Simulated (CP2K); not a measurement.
# AlSiH5 (AlH2(SiH3)): GFN2-xTB

What is the vertical electron affinity of AlSiH5 (AlH2(SiH3)) at GFN2-xTB? 

Program for the calculation: CP2K 2026.2.

2 further runs of the same task are left out: 1 that didn't finish, 1 set aside as unsound or not needed.

## Step 1: The system as given

AlSiH5: 7 atoms, total charge 0, spin state singlet. As SMILES, `[H][Al]([H])[SiH3]`. Geometry: a GFN2-xTB relaxation, a rough one for these elements and not checked as a minimum.

Bond lengths: Al1–Si4 2.421 Å, Al1–H2 1.566 Å, Al1–H3 1.566 Å, Si4–H5 1.482 Å, Si4–H6 1.482 Å, Si4–H7 1.482 Å. Angles: Al1–Si4–H5 114.1°, Al1–Si4–H6 113.8°, Al1–Si4–H7 116.0°, H2–Al1–Si4 125.8°, H3–Al1–Si4 126.2°, H5–Si4–H6 104.0°, H5–Si4–H7 103.8°, H6–Si4–H7 103.8°, H2–Al1–H3 108.0°.

## Step 2: A single-point energy at GFN2-xTB

Input file molecule.pdb:

```
HETATM    1 Al   MOL A   1       0.688   1.202   0.004  1.00  0.00          AL
HETATM    2 H    MOL A   1       2.245   1.365   0.056  1.00  0.00           H
HETATM    3 H    MOL A   1       0.053   2.633  -0.017  1.00  0.00           H
HETATM    4 Si   MOL A   1      -0.517  -0.898  -0.017  1.00  0.00          SI
HETATM    5 H    MOL A   1      -1.851  -0.836   0.626  1.00  0.00           H
HETATM    6 H    MOL A   1       0.178  -1.993   0.701  1.00  0.00           H
HETATM    7 H    MOL A   1      -0.796  -1.473  -1.354  1.00  0.00           H
END
```

Input file run.inp:

```
&GLOBAL
   PROJECT_NAME run
   RUN_TYPE ENERGY
   PRINT_LEVEL MEDIUM
&END GLOBAL

&FORCE_EVAL
   METHOD QUICKSTEP
   &DFT
      &QS
         METHOD XTB
         EPS_DEFAULT 1.0E-10
         &XTB
            GFN_TYPE TBLITE
            &TBLITE
               METHOD GFN2
            &END TBLITE
            CHECK_ATOMIC_CHARGES F
         &END XTB
      &END QS
      &POISSON
         PERIODIC NONE
         POISSON_SOLVER ANALYTIC
      &END POISSON
      &SCF
         SCF_GUESS ATOMIC
         EPS_SCF 1.0E-06
         MAX_SCF 150
         ADDED_MOS 4
         &DIAGONALIZATION
            ALGORITHM STANDARD
         &END DIAGONALIZATION
         &MIXING
            METHOD DIRECT_P_MIXING
            ALPHA 0.4
         &END MIXING
         &SMEAR ON
            METHOD FERMI_DIRAC
            ELECTRONIC_TEMPERATURE [K] 300
         &END SMEAR
      &END SCF
      &PRINT
         &MOMENTS
            PERIODIC F
            REFERENCE COM
            MAX_MOMENT 1
         &END MOMENTS
         &MO ON
            ENERGIES T
            OCCUPATION_NUMBERS T
            NDIGITS 6
            &EACH
               QS_SCF 0
            &END EACH
            ADD_LAST NUMERIC
         &END MO
         &HIRSHFELD OFF
         &END HIRSHFELD
      &END PRINT
   &END DFT
   &SUBSYS
      &CELL
         ABC 16.1 16.6 14.1
         PERIODIC NONE
      &END CELL
      &TOPOLOGY
         COORD_FILE_NAME molecule.pdb
         COORD_FILE_FORMAT PDB
         CONN_FILE_FORMAT OFF
         &CENTER_COORDINATES
         &END CENTER_COORDINATES
      &END TOPOLOGY
   &END SUBSYS
&END FORCE_EVAL
```

Started as:

```
$ OMP_NUM_THREADS=1 cp2k.psmp -i run.inp -o run.out
```

What it wrote:

```text
CP2K| version string:                                       CP2K version 2026.2
[...]
 GLOBAL| Method name                                                        CP2K
[...]
 GLOBAL| Run type                                                         ENERGY
[...]
                             - Atoms:                                          7
[...]
                             - Spherical basis functions:                     23
[...]
 Number of electrons:                                                         12
[...]
  *** SCF run converged in    12 steps ***
[...]
  Fermi energy:                                                -0.26863512848528
[...]
 TB_DIPOLE| Moment [Debye]         -0.67959016      -1.16010914      -0.03275790
 TB_DIPOLE| Derivative [a.u.]       0.00000000       0.00000000       0.00000000
[...]
 ENERGY| Total FORCE_EVAL ( QS ) energy [hartree]             -5.320523009111492
[...]
```

It took 0.4 s on 1 thread of Arm Neoverse N1, shared host; peak memory 0.14 GiB.

## Step 3: The doublet anion

molecule.pdb is that of step 2.

Input file qs.inp:

```
&GLOBAL
    PROJECT qs
    RUN_TYPE ENERGY
    PRINT_LEVEL MEDIUM
&END

&FORCE_EVAL
    METHOD QUICKSTEP
    &DFT
        CHARGE -1
        MULTIPLICITY 2
        SPIN_POLARIZED T
        &QS
            METHOD XTB
            EPS_DEFAULT 1.0E-10
            &XTB
                GFN_TYPE TBLITE
                &TBLITE
                    METHOD GFN2
                &END
                CHECK_ATOMIC_CHARGES F
            &END
        &END
        &POISSON
            PERIODIC NONE
            POISSON_SOLVER ANALYTIC
        &END
        &SCF
            SCF_GUESS ATOMIC
            EPS_SCF 1.0E-06
            MAX_SCF 150
            ADDED_MOS 8
            &DIAGONALIZATION
                ALGORITHM STANDARD
            &END
            &MIXING
                METHOD DIRECT_P_MIXING
                ALPHA 0.4
            &END
            &SMEAR ON
                METHOD FERMI_DIRAC
                ELECTRONIC_TEMPERATURE [K] 300
            &END
        &END
        &PRINT
            &MOMENTS
                PERIODIC F
                REFERENCE COM
                MAX_MOMENT 1
            &END
            &MO ON
                ENERGIES T
                OCCUPATION_NUMBERS T
                NDIGITS 6
                &EACH
                    QS_SCF 0
                &END
                ADD_LAST NUMERIC
            &END
            &HIRSHFELD OFF
            &END
        &END
    &END
    &SUBSYS
        &CELL
            ABC 16.1 16.6 14.1
            PERIODIC NONE
        &END
        &TOPOLOGY
            COORD_FILE_NAME molecule.pdb
            COORD_FILE_FORMAT PDB
            CONN_FILE_FORMAT OFF
            &CENTER_COORDINATES
            &END
        &END
    &END
&END
```

Started as:

```
$ OMP_NUM_THREADS=1 cp2k.psmp -i qs.inp -o qs.out
```

What it wrote:

```text
CP2K| version string:                                       CP2K version 2026.2
[...]
 GLOBAL| Method name                                                        CP2K
[...]
 GLOBAL| Run type                                                         ENERGY
[...]
                             - Atoms:                                          7
[...]
                             - Spherical basis functions:                     23
[...]
 Number of electrons:                                                          7
[...]
  *** SCF run converged in    17 steps ***
[...]
  Fermi energy:                                                -0.02411122525631
[...]
 TB_DIPOLE| Moment [Debye]         -1.07796118      -1.85827033      -0.17996661
 TB_DIPOLE| Derivative [a.u.]       0.00000000       0.00000000       0.00000000
[...]
 ENERGY| Total FORCE_EVAL ( QS ) energy [hartree]             -5.448825697679641
[...]
```

Wall time 0.44 s (1 thread of Arm Neoverse N1, shared host); peak memory 0.14 GiB.

## Step 4: Results

Level: GFN2-xTB.

| quantity | value |
| --- | --- |
| singlet AlSiH5: total energy | -5.32052 Eh |
| singlet AlSiH5: dipole moment (from atomic charges alone) | 1.34 D |
| singlet AlSiH5: HOMO energy | -9.94 eV |
| singlet AlSiH5: LUMO energy | -6.40 eV |
| singlet AlSiH5: HOMO–LUMO gap | 3.54 eV |
| doublet anion: total energy | -5.44883 Eh |
| doublet anion: HOMO energy (highest over α and β) | -0.91 eV |
| doublet anion: LUMO energy (lowest over α and β) | -0.40 eV |
| vertical electron affinity (to the doublet anion) | 3.491 eV |

**Reading.** At fixed nuclei the extra electron is bound by 3.49 eV (337 kJ/mol). A minimal valence basis can't be trusted even for the sign of an electron affinity. xTB total energies overstate such differences by several eV unless an empirical shift is taken off; none is applied here. The dipole (singlet AlSiH5) comes from point charges on the atoms alone, without atomic dipoles, so it is partial.
